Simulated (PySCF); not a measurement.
**One shape, several levels: C3H3N (Z-propargylimine)**

We compute a comparison of 6 runs (B3LYP/def2-SVPD, PBE/def2-SVPD, TPSS/def2-SVPD, revPBE/def2-SVPD, wB97X/def2-SVPD, SCS-MP2/def2-SVPD) of C3H3N (Z-propargylimine). Input form: a Python script.

The results are computed with PySCF 2.14.0.

2 further runs of the same task are left out: 2 set aside as unsound or not needed.

## Step 1: The system as given

C3H3N has 7 atoms, charge 0, and is taken as a singlet. SMILES: `[H]/N=C\C#C`. The C3–H6 distance was set to 2.392 Å, away from the relaxed value. At this shape a bond of the SMILES string is far longer than usual.

Bond lengths: N2–C3 1.259 Å, C3–C4 1.422 Å, C4–C5 1.202 Å, H1–N2 1.020 Å, C5–H7 1.050 Å. Angles: N2–C3–C4 126.8°, C3–C4–C5 175.8°, H1–N2–C3 115.0°, C4–C5–H7 178.0°.

## Step 2: The energy at B3LYP/def2-SVPD (run 1)

input.py reads:

```python
from pyscf import gto, dft

mol = gto.M(
    atom=[
    ('H', (-0.598333, -2.715294, -0.561421)),
    ('N', (-0.084843, -2.156284, 0.119619)),
    ('C', (-0.125983, -0.912664, -0.074541)),
    ('C', (-0.802743, -0.235944, -1.125841)),
    ('C', (-1.392223, 0.256726, -2.050141)),
    ('H', (1.052150, 0.481380, 1.472140)),
    ('H', (-1.903763, 0.719726, -2.841721)),
],
    verbose=3,
    basis='def2-svpd',
    max_memory=1860,
)

ks = dft.RKS(mol, xc='b3lyp')
ks.grids.level = 5
ks.conv_tol = 1e-10
ks.kernel()
if not ks.converged:
    ks = ks.newton().run(ks.mo_coeff, ks.mo_occ)

e_final = ks.e_tot
print('E(%s) = %.9f' % ('B3LYP', e_final))
```

The run is started by

```
$ OMP_NUM_THREADS=1 python input.py
```

The program printed:

```text
converged SCF energy = -170.497979524202
E(B3LYP) = -170.497979524
```

Run time: 26 s. Hardware: 1 thread of Intel Xeon at 2.70GHz, shared host; peak memory 0.53 GiB.

## Step 3: A single-point energy at PBE/def2-SVPD (run 2)

job.py reads:

```python
from pyscf import gto, dft

mol = gto.Mole()
mol.atom = '''
H   -0.598333  -2.715294  -0.561421
N   -0.084843  -2.156284   0.119619
C   -0.125983  -0.912664  -0.074541
C   -0.802743  -0.235944  -1.125841
C   -1.392223   0.256726  -2.050141
H    1.052150   0.481380   1.472140
H   -1.903763   0.719726  -2.841721
'''
mol.charge = 0
mol.basis = 'def2-svpd'
mol.max_memory = 1860
mol.verbose = 3
mol.build()

mf = dft.RKS(mol)
mf.xc = 'pbe'
mf.grids.level = 5
mf.conv_tol = 1e-10
mf.kernel()
if not mf.converged:
    mf = mf.newton().run(mf.mo_coeff, mf.mo_occ)

etot = mf.e_tot
print(f'total energy: {etot:.8f} hartree')
```

The run is started by

```
$ OMP_NUM_THREADS=1 python job.py
```

The program printed:

```text
converged SCF energy = -170.294067982103
total energy: -170.29406798 hartree
```

Wall time 26 s (1 thread of Intel Xeon at 2.70GHz, shared host); peak memory 0.53 GiB.

Runs 3 to 5 aren't shown in full; the table further down has their settings and results.

## Step 4: A single-point energy at SCS-MP2/def2-SVPD (run 6)

mol.xyz reads:

```xyz
7
C3H3N
H     -0.598333    -2.715294    -0.561421
N     -0.084843    -2.156284     0.119619
C     -0.125983    -0.912664    -0.074541
C     -0.802743    -0.235944    -1.125841
C     -1.392223     0.256726    -2.050141
H      1.052150     0.481380     1.472140
H     -1.903763     0.719726    -2.841721
```

job.py reads:

```python
from pyscf import gto, mp

mol = gto.M(
    atom='mol.xyz',
    max_memory=1860,
    charge=0,
    basis='def2-svpd',
    verbose=3,
)

hf = mol.RHF()
hf.conv_tol = 1e-10
hf.kernel()
if not hf.converged:
    hf = hf.newton().run(hf.mo_coeff, hf.mo_occ)

pt = mp.MP2(hf, frozen=4).run()
energy = hf.e_tot + 1.2 * pt.e_corr_os + pt.e_corr_ss / 3
print('E(%s) = %.9f' % ('SCS-MP2', energy))
```

The run is started by

```
$ OMP_NUM_THREADS=1 python job.py
```

The program printed:

```text
converged SCF energy = -169.374528545636
E(RMP2) = -169.977855057376  E_corr = -0.603326511740006
E(SCS-RMP2) = -169.968350433106  E_corr = -0.593821887469762
E(SCS-MP2) = -169.968350433
```

Run time: 3 s. Hardware: 1 thread of Intel Xeon at 2.70GHz, shared host; peak memory 0.27 GiB.

## Step 5: All runs side by side

```
run              level  integration grid  frozen core orbitals  energy (Eh)  dipole moment (D) of the reference  HOMO energy (eV)  LUMO energy (eV)  wall time
  1    B3LYP/def2-SVPD                 5                     –  -170.497980                                3.39             -6.91             -3.66       26 s
  2      PBE/def2-SVPD                 5                     –  -170.294068                                3.32             -6.06             -4.09       26 s
  3     TPSS/def2-SVPD                 5                     –  -170.532924                                3.47             -6.17             -4.07       47 s
  4   revPBE/def2-SVPD                 5                     –  -170.468307                                3.38             -6.03             -4.06       28 s
  5    wB97X/def2-SVPD                 5                     –  -170.421649                                3.34             -9.17             -1.53       36 s
  6  SCS-MP2/def2-SVPD                 –                     4  -169.968350                                3.59             -9.17             -0.39        3 s
```

## Step 6: Summary of results

```
                                          quantity          value
                               run 6: total energy  -169.96835 Eh
       run 6: dipole moment (Hartree–Fock density)         3.59 D
        run 6: HOMO energy (Hartree–Fock orbitals)       -9.17 eV
        run 6: LUMO energy (Hartree–Fock orbitals)       -0.39 eV
      run 6: HOMO–LUMO gap (Hartree–Fock orbitals)        8.78 eV
run 6: correlation energy (4 core orbitals frozen)     -593.8 mEh
```

Over runs 1, 2, 3, 4, 5 the dipole moment (its size) runs from 3.32 D (PBE/def2-SVPD) to 3.47 D (TPSS/def2-SVPD). Over runs 1, 2, 3, 4, 5 the HOMO–LUMO gap runs from 1.97 eV (revPBE/def2-SVPD) to 7.64 eV (wB97X/def2-SVPD). Totals of different functionals can't be ranked against each other. In runs 1, 2, 3, 4, 5, 6 a closed-shell determinant meets a far-stretched bond, which it describes badly. All runs together took 2.8 min, the longest 47 s.
